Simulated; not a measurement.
in.yaml

```yaml
crystal:
  periodic: [false, false, false]
  atoms:
    - {symbol: Si, position_ang: [0.000000, 0.000000, 1.723808]}
    - {symbol: C, position_ang: [0.000000, 0.000000, -0.322192]}
    - {symbol: H, position_ang: [0.000000, 0.000000, -1.401615]}
basis:
  gaussian: {orbitals: 6-31G}
magnetization: {spin_polarized: false, initial_magnetization: 1}
correlation: {method: qcisd_t, electrons: outside_noble_gas}
scf: {lower_state_search: off}
output: {forces: true}
```

```sh
$ dft run in.yaml --threads 1 --pin off --events-out ev --progress --plain --max-ram 2393MiB
```

(1) One thing in this input was set wrong on purpose, beside settings that are merely unusual. What is the gravest fault, and what does the program do?

Answers

(1) A method name that the input doesn't accept. How the run ends: refused.
```
Error: YAML parse error: error: line 10 column 23: unknown variant `qcisd_t`, expected one of mp2, rpa, ccsd, ccsd_t, bccd, bccd_t, ccsdt, ccsdt_q, ccsdt_q_b, ccsdtq, fci, sc_nevpt2, fic_nevpt4_sd, fic_mrcisd_q, fic_mrcisd_q_relaxed
  --> <input>:10:23
   |
 8 |   gaussian: {orbitals: 6-31G}
 9 | magnetization: {spin_polarized: false, initial_magnetization: 1}
10 | correlation: {method: qcisd_t, electrons: outside_noble_gas}
   |                       ^ unknown variant `qcisd_t`, expected one of mp2, rpa, ccsd, ccsd_t, bccd, bccd_t, ccsdt, ccsdt_q, ccsdt_q_b, ccsdtq, fci, sc_nevpt2, fic_nevpt4_sd, fic_mrcisd_q, fic_mrcisd_q_relaxed
11 | scf: {lower_state_search: off}
12 | output: {forces: true}
   |
```

Run time: the CCSD(T)/6-31G run behind this (3 atoms in its input) lasted 0.03 s of wall time on one thread of Intel Xeon Platinum 8488C. The host was shared, and the program was a development build.
